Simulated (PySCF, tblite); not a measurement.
# C₂H₅N: diradical character, part 2 of 4

tblite 0.8.0 and PySCF 2.14.0. Atoms count from 0.

## 7. Diradical character: HF/def2-TZVP, geometry of multiplicity 3

What the job is given:

```
{"job": {"kind": "bs", "xc": "HF", "basis": "def2-TZVP", "rks": true, "grid": 1}, "charge": 0, "high_spin_multiplicity": 3}
C      0.778367     0.101822     0.042675
C     -0.732513    -0.130845    -0.026424
N     -1.403696     0.848563    -0.783566
H      1.260458    -0.681864     0.645290
H      1.221563     0.086643    -0.963664
H      1.001689     1.076753     0.499847
H     -1.162798    -0.150574     0.998604
H     -0.944956    -1.131574    -0.461891
```

With the program's defaults for keys left out, this is: HF/def2-TZVP high-spin, broken-symmetry and restricted single points, gas phase.

What it wrote:

```text
high-spin state, multiplicity 3
final grid: 60272 points
cycle   1  E = -132.9940270786  dE =  2.948e-02  |g| = 2.929e-01  |ddm| = 1.399e+00
cycle   2  E = -133.0697592056  dE = -7.573e-02  |g| = 1.309e-01  |ddm| = 3.917e-01
cycle   3  E = -133.0839139972  dE = -1.415e-02  |g| = 5.718e-02  |ddm| = 1.349e-01
cycle   4  E = -133.0880082544  dE = -4.094e-03  |g| = 1.752e-02  |ddm| = 8.623e-02
cycle   5  E = -133.0884879285  dE = -4.797e-04  |g| = 6.144e-03  |ddm| = 3.199e-02
cycle   6  E = -133.0885426822  dE = -5.475e-05  |g| = 2.148e-03  |ddm| = 1.157e-02
cycle   7  E = -133.0885490732  dE = -6.391e-06  |g| = 8.635e-04  |ddm| = 4.133e-03
cycle   8  E = -133.0885501183  dE = -1.045e-06  |g| = 3.526e-04  |ddm| = 1.487e-03
cycle   9  E = -133.0885503650  dE = -2.467e-07  |g| = 1.480e-04  |ddm| = 8.175e-04
cycle  10  E = -133.0885504187  dE = -5.373e-08  |g| = 8.459e-05  |ddm| = 3.045e-04
cycle  11  E = -133.0885504404  dE = -2.166e-08  |g| = 5.194e-05  |ddm| = 1.665e-04
cycle  12  E = -133.0885504509  dE = -1.044e-08  |g| = 2.648e-05  |ddm| = 1.378e-04
cycle  13  E = -133.0885504538  dE = -2.923e-09  |g| = 8.955e-06  |ddm| = 9.133e-05
converged SCF energy = -133.0885504538

broken-symmetry state, M_S = 0, start: spins of the second site flipped
final grid: 27840 points
cycle   1  E = -133.0571670478  dE = -1.102e-02  |g| = 4.131e-02  |ddm| = 1.202e-01
cycle   2  E = -133.0580568519  dE = -8.898e-04  |g| = 1.253e-02  |ddm| = 5.114e-02
cycle   3  E = -133.0581726198  dE = -1.158e-04  |g| = 3.055e-03  |ddm| = 2.817e-02
cycle   4  E = -133.0581813806  dE = -8.761e-06  |g| = 1.651e-03  |ddm| = 4.460e-03
cycle   5  E = -133.0581863902  dE = -5.010e-06  |g| = 5.732e-04  |ddm| = 4.422e-03
cycle   6  E = -133.0581870807  dE = -6.905e-07  |g| = 2.492e-04  |ddm| = 1.429e-03
cycle   7  E = -133.0581872019  dE = -1.212e-07  |g| = 1.193e-04  |ddm| = 5.611e-04
cycle   8  E = -133.0581872454  dE = -4.353e-08  |g| = 5.537e-05  |ddm| = 3.131e-04
cycle   9  E = -133.0581872564  dE = -1.097e-08  |g| = 2.521e-05  |ddm| = 1.452e-04
cycle  10  E = -133.0581872587  dE = -2.308e-09  |g| = 1.171e-05  |ddm| = 6.906e-05
converged SCF energy = -133.0581872587

<S^2> high spin = 2.0226, broken symmetry = 1.0139
E(HS) - E(BS) = -6663.95 cm-1
J_noodleman = 6663.95 cm-1
J_unprojected = 3331.98 cm-1
J_yamaguchi = 6606.85 cm-1

restricted closed-shell singlet
final grid: 27840 points
cycle   1  E = -132.9892064982  dE = -6.443e-03  |g| = 3.777e-02  |ddm| = 2.324e-01
cycle   2  E = -132.9899768587  dE = -7.704e-04  |g| = 1.502e-02  |ddm| = 7.695e-02
cycle   3  E = -132.9901198885  dE = -1.430e-04  |g| = 6.558e-03  |ddm| = 4.331e-02
cycle   4  E = -132.9901498308  dE = -2.994e-05  |g| = 1.027e-03  |ddm| = 2.225e-02
cycle   5  E = -132.9901504462  dE = -6.154e-07  |g| = 3.083e-04  |ddm| = 3.269e-03
cycle   6  E = -132.9901504836  dE = -3.742e-08  |g| = 7.180e-05  |ddm| = 5.767e-04
cycle   7  E = -132.9901504871  dE = -3.441e-09  |g| = 1.523e-05  |ddm| = 2.071e-04
converged SCF energy = -132.9901504871
```

Wall time 2.7 s (1 thread of Arm Neoverse N1, shared host); peak memory 0.31 GiB.

Key values:

```
                                                                           quantity          value
                                                                      J (Yamaguchi)      6607 cm⁻¹
                                                      low less high spin, projected  38.2 kcal/mol
closed shell less high spin (no spin gap: the broken-symmetry state lies far lower)  61.7 kcal/mol
```

## 8. Diradical character: r2SCAN/def2-TZVP, geometry of multiplicity 3

The job, as its differences from that of step 7:

```diff
@@ -1,2 +1,2 @@
-{"job": {"kind": "bs", "xc": "HF", "basis": "def2-TZVP", "rks": true, "grid": 1}, "charge": 0, "high_spin_multiplicity": 3}
+{"job": {"kind": "bs", "xc": "r2SCAN", "basis": "def2-TZVP", "rks": true, "grid": 2}, "charge": 0, "high_spin_multiplicity": 3}
 C      0.778367     0.101822     0.042675
```

Level: r2SCAN/def2-TZVP high-spin, broken-symmetry and restricted single points, gas phase.

What it wrote:

```text
high-spin state, multiplicity 3
final grid: 60272 points
cycle   1  E = -133.8326968734  dE = -1.772e-02  |g| = 5.714e-02  |ddm| = 2.174e-01
cycle   2  E = -133.8318609773  dE =  8.359e-04  |g| = 6.974e-02  |ddm| = 9.973e-02
cycle   3  E = -133.8343412196  dE = -2.480e-03  |g| = 6.257e-03  |ddm| = 5.232e-02
cycle   4  E = -133.8343527191  dE = -1.150e-05  |g| = 4.737e-03  |ddm| = 6.771e-03
cycle   5  E = -133.8343641887  dE = -1.147e-05  |g| = 7.613e-04  |ddm| = 5.021e-03
cycle   6  E = -133.8343645209  dE = -3.322e-07  |g| = 2.161e-04  |ddm| = 9.035e-04
cycle   7  E = -133.8343645465  dE = -2.567e-08  |g| = 1.051e-04  |ddm| = 3.040e-04
cycle   8  E = -133.8343645518  dE = -5.238e-09  |g| = 3.862e-05  |ddm| = 8.870e-05
converged SCF energy = -133.8343645518

broken-symmetry state, M_S = 0, start: spins of the second site flipped
final grid: 60272 points
cycle   1  E = -133.8172438246  dE = -7.123e-03  |g| = 1.688e-02  |ddm| = 1.519e-01
cycle   2  E = -133.8173828024  dE = -1.390e-04  |g| = 6.380e-03  |ddm| = 2.283e-02
cycle   3  E = -133.8173878804  dE = -5.078e-06  |g| = 5.614e-03  |ddm| = 8.076e-03
cycle   4  E = -133.8174033073  dE = -1.543e-05  |g| = 1.490e-03  |ddm| = 4.441e-03
cycle   5  E = -133.8174042224  dE = -9.151e-07  |g| = 4.658e-04  |ddm| = 1.287e-03
cycle   6  E = -133.8174043294  dE = -1.070e-07  |g| = 2.003e-04  |ddm| = 6.043e-04
cycle   7  E = -133.8174043604  dE = -3.099e-08  |g| = 5.621e-05  |ddm| = 2.472e-04
cycle   8  E = -133.8174043671  dE = -6.752e-09  |g| = 3.806e-05  |ddm| = 1.262e-04
converged SCF energy = -133.8174043671

<S^2> high spin = 2.0117, broken symmetry = 1.0076
E(HS) - E(BS) = -3722.33 cm-1
J_noodleman = 3722.33 cm-1
J_unprojected = 1861.17 cm-1
J_yamaguchi = 3707.29 cm-1

restricted closed-shell singlet
final grid: 60272 points
cycle   1  E = -133.7385376111  dE =  9.952e-03  |g| = 2.235e-01  |ddm| = 1.647e+00
cycle   2  E = -133.7198787534  dE =  1.866e-02  |g| = 3.807e-01  |ddm| = 1.722e+00
cycle   3  E = -133.7536446470  dE = -3.377e-02  |g| = 1.066e-01  |ddm| = 2.664e-01
cycle   4  E = -133.7471345599  dE =  6.510e-03  |g| = 1.195e-01  |ddm| = 1.738e+00
cycle   5  E = -133.7538639851  dE = -6.729e-03  |g| = 9.959e-02  |ddm| = 1.741e+00
cycle   6  E = -133.7544184154  dE = -5.544e-04  |g| = 8.768e-02  |ddm| = 2.663e-01
cycle   7  E = -133.7541222486  dE =  2.962e-04  |g| = 8.553e-02  |ddm| = 7.295e-01
cycle   8  E = -133.7522682845  dE =  1.854e-03  |g| = 9.598e-02  |ddm| = 1.447e+00
cycle   9  E = -133.7552045243  dE = -2.936e-03  |g| = 6.583e-02  |ddm| = 9.132e-01
cycle  10  E = -133.7445998663  dE =  1.060e-02  |g| = 1.594e-01  |ddm| = 1.733e+00
cycle  11  E = -133.7444870716  dE =  1.128e-04  |g| = 1.609e-01  |ddm| = 4.265e-02
cycle  12  E = -133.7455785741  dE = -1.092e-03  |g| = 1.469e-01  |ddm| = 8.458e-02
cycle  13  E = -133.7456373876  dE = -5.881e-05  |g| = 1.457e-01  |ddm| = 9.567e-03
cycle  14  E = -133.7547171610  dE = -9.080e-03  |g| = 8.376e-02  |ddm| = 1.746e+00
cycle  15  E = -133.7544264094  dE =  2.908e-04  |g| = 9.054e-02  |ddm| = 4.124e-02
cycle  16  E = -133.7541377087  dE =  2.887e-04  |g| = 9.562e-02  |ddm| = 1.322e-01
cycle  17  E = -133.7434305286  dE =  1.071e-02  |g| = 1.726e-01  |ddm| = 1.736e+00
cycle  18  E = -133.7532408416  dE = -9.810e-03  |g| = 1.128e-01  |ddm| = 1.745e+00
cycle  19  E = -133.7535060564  dE = -2.652e-04  |g| = 1.015e-01  |ddm| = 2.613e-01
cycle  20  E = -133.7476674031  dE =  5.839e-03  |g| = 1.266e-01  |ddm| = 1.728e+00
cycle  21  E = -133.7522001723  dE = -4.533e-03  |g| = 9.644e-02  |ddm| = 1.676e+00
cycle  22  E = -133.7460844995  dE =  6.116e-03  |g| = 1.417e-01  |ddm| = 1.537e+00
cycle  23  E = -133.7488171022  dE = -2.733e-03  |g| = 1.180e-01  |ddm| = 5.963e-01
cycle  24  E = -133.7542889891  dE = -5.472e-03  |g| = 8.500e-02  |ddm| = 1.207e+00
cycle  25  E = -133.7549139708  dE = -6.250e-04  |g| = 7.733e-02  |ddm| = 5.037e-01
cycle  26  E = -133.7456842879  dE =  9.230e-03  |g| = 1.464e-01  |ddm| = 1.735e+00
cycle  27  E = -133.7469484241  dE = -1.264e-03  |g| = 1.308e-01  |ddm| = 2.274e-01
cycle  28  E = -133.7549699626  dE = -8.022e-03  |g| = 7.569e-02  |ddm| = 1.698e+00
cycle  29  E = -133.7550409361  dE = -7.097e-05  |g| = 7.404e-02  |ddm| = 1.669e-01
cycle  30  E = -133.7476645985  dE =  7.376e-03  |g| = 1.298e-01  |ddm| = 1.655e+00
cycle  31  E = -133.7546309618  dE = -6.966e-03  |g| = 7.914e-02  |ddm| = 1.410e+00
cycle  32  E = -133.7547566188  dE = -1.257e-04  |g| = 7.670e-02  |ddm| = 5.201e-02
cycle  33  E = -133.7547876609  dE = -3.104e-05  |g| = 7.595e-02  |ddm| = 2.980e-03
cycle  34  E = -133.7550662442  dE = -2.786e-04  |g| = 7.391e-02  |ddm| = 2.583e-01
cycle  35  E = -133.7502772018  dE =  4.789e-03  |g| = 1.073e-01  |ddm| = 1.411e+00
SCF not converged, last energy = -133.7502772018
restart with level shift 0.3
final grid: 60272 points
cycle   1  E = -133.7547231321  dE = -6.234e-03  |g| = 4.309e-02  |ddm| = 2.104e-01
cycle   2  E = -133.7558153145  dE = -1.092e-03  |g| = 2.698e-02  |ddm| = 9.307e-02
cycle   3  E = -133.7561620095  dE = -3.467e-04  |g| = 8.234e-03  |ddm| = 7.133e-02
cycle   4  E = -133.7562308065  dE = -6.880e-05  |g| = 4.451e-03  |ddm| = 4.634e-02
cycle   5  E = -133.7562533275  dE = -2.252e-05  |g| = 2.293e-03  |ddm| = 2.349e-02
cycle   6  E = -133.7562607860  dE = -7.458e-06  |g| = 1.383e-03  |ddm| = 1.349e-02
cycle   7  E = -133.7562633661  dE = -2.580e-06  |g| = 8.242e-04  |ddm| = 7.722e-03
cycle   8  E = -133.7562643279  dE = -9.618e-07  |g| = 5.269e-04  |ddm| = 4.193e-03
cycle   9  E = -133.7562646861  dE = -3.582e-07  |g| = 3.848e-04  |ddm| = 2.286e-03
cycle  10  E = -133.7562648423  dE = -1.563e-07  |g| = 2.329e-04  |ddm| = 1.211e-03
cycle  11  E = -133.7562649017  dE = -5.933e-08  |g| = 1.617e-04  |ddm| = 6.461e-04
cycle  12  E = -133.7562649268  dE = -2.515e-08  |g| = 1.077e-04  |ddm| = 3.747e-04
cycle  13  E = -133.7562649371  dE = -1.033e-08  |g| = 7.380e-05  |ddm| = 2.129e-04
cycle  14  E = -133.7562649416  dE = -4.478e-09  |g| = 4.810e-05  |ddm| = 1.230e-04
level shift removed, Fock matrix diagonalised once more
converged SCF energy = -133.7562649416
```

Run time: 71 s. Hardware: 1 thread of Arm Neoverse N1, shared host; peak memory 0.45 GiB.

In short:

```csv
quantity,value
J (Yamaguchi),3707 cm⁻¹
"low less high spin, projected",21.3 kcal/mol
closed shell less high spin (no spin gap: the broken-symmetry state lies far lower),49.0 kcal/mol
```

## 9. Diradical character: BHandHLYP/def2-TZVP, geometry of multiplicity 3

The job, as its differences from that of step 8:

```diff
@@ -1,2 +1,2 @@
-{"job": {"kind": "bs", "xc": "r2SCAN", "basis": "def2-TZVP", "rks": true, "grid": 2}, "charge": 0, "high_spin_multiplicity": 3}
+{"job": {"kind": "bs", "xc": "BHandHLYP", "basis": "def2-TZVP", "rks": true, "grid": 1}, "charge": 0, "high_spin_multiplicity": 3}
 C      0.778367     0.101822     0.042675
```

With the program's defaults for keys left out, this is: BHandHLYP/def2-TZVP high-spin, broken-symmetry and restricted single points, gas phase.

What it wrote:

```text
high-spin state, multiplicity 3
final grid: 27840 points
cycle   1  E = -133.8371417742  dE = -9.183e-03  |g| = 3.679e-02  |ddm| = 1.480e-01
cycle   2  E = -133.8376696222  dE = -5.278e-04  |g| = 2.576e-02  |ddm| = 5.434e-02
cycle   3  E = -133.8380074043  dE = -3.378e-04  |g| = 4.569e-03  |ddm| = 1.836e-02
cycle   4  E = -133.8380282511  dE = -2.085e-05  |g| = 2.267e-03  |ddm| = 6.610e-03
cycle   5  E = -133.8380313893  dE = -3.138e-06  |g| = 5.154e-04  |ddm| = 2.662e-03
cycle   6  E = -133.8380316784  dE = -2.891e-07  |g| = 1.649e-04  |ddm| = 7.600e-04
cycle   7  E = -133.8380317063  dE = -2.793e-08  |g| = 5.536e-05  |ddm| = 2.619e-04
cycle   8  E = -133.8380317112  dE = -4.831e-09  |g| = 2.742e-05  |ddm| = 1.131e-04
converged SCF energy = -133.8380317112

broken-symmetry state, M_S = 0, start: spins of the second site flipped
final grid: 27840 points
cycle   1  E = -133.8180273585  dE = -5.914e-03  |g| = 2.123e-02  |ddm| = 9.964e-02
cycle   2  E = -133.8182597842  dE = -2.324e-04  |g| = 7.011e-03  |ddm| = 2.944e-02
cycle   3  E = -133.8182793405  dE = -1.956e-05  |g| = 4.728e-03  |ddm| = 1.180e-02
cycle   4  E = -133.8182907308  dE = -1.139e-05  |g| = 8.238e-04  |ddm| = 4.302e-03
cycle   5  E = -133.8182914122  dE = -6.814e-07  |g| = 4.809e-04  |ddm| = 1.263e-03
cycle   6  E = -133.8182916641  dE = -2.519e-07  |g| = 1.057e-04  |ddm| = 8.295e-04
cycle   7  E = -133.8182916831  dE = -1.898e-08  |g| = 4.671e-05  |ddm| = 1.826e-04
cycle   8  E = -133.8182916887  dE = -5.646e-09  |g| = 1.755e-05  |ddm| = 1.235e-04
converged SCF energy = -133.8182916887

<S^2> high spin = 2.0112, broken symmetry = 1.0072
E(HS) - E(BS) = -4332.43 cm-1
J_noodleman = 4332.43 cm-1
J_unprojected = 2166.22 cm-1
J_yamaguchi = 4315.41 cm-1

restricted closed-shell singlet
final grid: 27840 points
cycle   1  E = -133.7638047877  dE = -5.126e-03  |g| = 4.026e-02  |ddm| = 3.023e-01
cycle   2  E = -133.7641581205  dE = -3.533e-04  |g| = 3.216e-02  |ddm| = 5.274e-02
cycle   3  E = -133.7644026959  dE = -2.446e-04  |g| = 4.074e-03  |ddm| = 4.503e-02
cycle   4  E = -133.7644136034  dE = -1.091e-05  |g| = 2.636e-03  |ddm| = 1.534e-02
cycle   5  E = -133.7644154693  dE = -1.866e-06  |g| = 2.872e-04  |ddm| = 3.518e-03
cycle   6  E = -133.7644155059  dE = -3.656e-08  |g| = 8.188e-05  |ddm| = 8.602e-04
cycle   7  E = -133.7644155085  dE = -2.617e-09  |g| = 3.015e-05  |ddm| = 1.611e-04
converged SCF energy = -133.7644155085
```

Run time: 9.1 s. Hardware: 1 thread of Arm Neoverse N1, shared host; peak memory 0.45 GiB.

From this job:

```csv
quantity,value
J (Yamaguchi),4315 cm⁻¹
"low less high spin, projected",24.8 kcal/mol
closed shell less high spin (no spin gap: the broken-symmetry state lies far lower),46.2 kcal/mol
```

## 10. Diradical character: CASSCF and SC-NEVPT2/6-311G** (2,2), geometry of multiplicity 3

The job, as its differences from that of step 9:

```diff
@@ -1,2 +1,2 @@
-{"job": {"kind": "bs", "xc": "BHandHLYP", "basis": "def2-TZVP", "rks": true, "grid": 1}, "charge": 0, "high_spin_multiplicity": 3}
+{"job": {"kind": "cas", "basis": "6-311G**", "active": "natural", "x2c": false, "xc": "PBE", "max": 6, "thr": 0.02}, "charge": 0, "high_spin_multiplicity": 3}
 C      0.778367     0.101822     0.042675
```

Method: CASSCF and SC-NEVPT2/6-311G** spin states, gas phase.

What it wrote:

```text
start orbitals: natural orbitals of the high-spin PBE determinant (converged)
active space: 2 electrons in 2 orbitals, 11 closed; orbitals optimised for multiplicities 3 1
macro   0  E = -133.0018110798  dE =  0.000e+00  |g| = 9.235e-01
macro   1  E = -133.0285870336  dE = -2.678e-02  |g| = 1.390e-01
macro   2  E = -133.0312416059  dE = -2.655e-03  |g| = 7.727e-02
macro   3  E = -133.0315313959  dE = -2.898e-04  |g| = 2.210e-02
macro   4  E = -133.0315613032  dE = -2.991e-05  |g| = 5.010e-03
macro   5  E = -133.0315646691  dE = -3.366e-06  |g| = 4.622e-03
macro   6  E = -133.0314428441  step rejected
macro   7  E = -133.0315645535  step rejected
macro   8  E = -133.0315673963  dE = -2.727e-06  |g| = 6.303e-03
macro   9  E = -133.0315690792  dE = -1.683e-06  |g| = 1.222e-02
macro  10  E = -133.0315743100  dE = -5.231e-06  |g| = 8.324e-03
macro  11  E = -133.0315822539  dE = -7.944e-06  |g| = 4.939e-03
macro  12  E = -133.0315858640  dE = -3.610e-06  |g| = 5.242e-03
macro  13  E = -133.0315887851  dE = -2.921e-06  |g| = 1.040e-03
macro  14  E = -133.0315890206  dE = -2.355e-07  |g| = 8.626e-04
macro  15  E = -133.0315893086  dE = -2.880e-07  |g| = 5.986e-04
macro  16  E = -133.0315893844  dE = -7.580e-08  |g| = 3.931e-04
macro  17  E = -133.0315894145  dE = -3.012e-08  |g| = 1.596e-04
CASSCF converged, mean energy = -133.0315894145
2S+1 = 3  root 0  E(CAS) = -133.06328481  E(NEVPT2) = -133.48366016  occupations 1.000 1.000
2S+1 = 1  root 0  E(CAS) = -132.99989402  E(NEVPT2) = -133.42285455  occupations 1.077 0.923
2S+1 = 1  root 1  E(CAS) = -132.99977504  E(NEVPT2) = -133.42276859  occupations 1.001 0.999
2S+1 = 1  root 2  E(CAS) = -132.93619485  E(NEVPT2) = -133.36772502  occupations 1.077 0.923
D(spin-spin) = 1.5246 cm-1, E/D = 0.001
D(spin-orbit) = 0.1776 cm-1, D(total) = 1.7022 cm-1, E/D = 0.001
```

Wall time 7.2 s (1 thread of Arm Neoverse N1, shared host); peak memory 0.45 GiB.

From this job:

```csv
quantity,value
J (CASSCF),6956 cm⁻¹
J (NEVPT2),6673 cm⁻¹
low less high spin (NEVPT2),38.2 kcal/mol
diradical index y0,0.92
zero-field D,1.702 cm⁻¹
```

## 11. Diradical character: CASSCF and SC-NEVPT2/def2-TZVP (2,2), geometry of multiplicity 3

The job, as its differences from that of step 10:

```diff
@@ -1,2 +1,2 @@
-{"job": {"kind": "cas", "basis": "6-311G**", "active": "natural", "x2c": false, "xc": "PBE", "max": 6, "thr": 0.02}, "charge": 0, "high_spin_multiplicity": 3}
+{"job": {"kind": "cas", "basis": "def2-TZVP", "active": "magnetic", "orbitals": "low"}, "charge": 0, "high_spin_multiplicity": 3}
 C      0.778367     0.101822     0.042675
```

Level: CASSCF and SC-NEVPT2/def2-TZVP spin states, gas phase.

What it wrote:

```text
start orbitals: natural orbitals of the high-spin HF determinant (converged)
active space: 2 electrons in 2 orbitals, 11 closed; orbitals optimised for multiplicities 1
macro   0  E = -133.0135699687  dE =  0.000e+00  |g| = 2.072e-01
macro   1  E = -133.0174821304  dE = -3.912e-03  |g| = 4.522e-02
macro   2  E = -133.0178030830  dE = -3.210e-04  |g| = 1.776e-02
macro   3  E = -133.0178428329  dE = -3.975e-05  |g| = 6.634e-03
macro   4  E = -133.0178472699  dE = -4.437e-06  |g| = 1.514e-03
macro   5  E = -133.0178479036  dE = -6.337e-07  |g| = 1.025e-03
macro   6  E = -133.0178483545  dE = -4.509e-07  |g| = 7.436e-04
macro   7  E = -133.0178484796  dE = -1.250e-07  |g| = 3.463e-04
macro   8  E = -133.0178485037  dE = -2.412e-08  |g| = 1.090e-04
CASSCF converged, mean energy = -133.0178485037
2S+1 = 3  root 0  E(CAS) = -133.07528293  E(NEVPT2) = -133.55700484  occupations 1.000 1.000
2S+1 = 1  root 0  E(CAS) = -133.01784850  E(NEVPT2) = -133.50236400  occupations 1.072 0.928
2S+1 = 1  root 1  E(CAS) = -133.01021655  E(NEVPT2) = -133.50027320  occupations 1.001 0.999
2S+1 = 1  root 2  E(CAS) = -132.95261151  E(NEVPT2) = -133.44563024  occupations 1.072 0.928
D(spin-spin) = 1.4422 cm-1, E/D = 0.000
D(spin-orbit) = 0.1782 cm-1, D(total) = 1.6204 cm-1, E/D = 0.000
```

It took 5 s on 1 thread of Arm Neoverse N1, shared host; peak memory 0.45 GiB.

J and the spin gap of this run are not to be taken as properties: the orbitals were optimised for multiplicity 1 alone, so the other state lies too high.

(Part 2 of 4 ends here.)
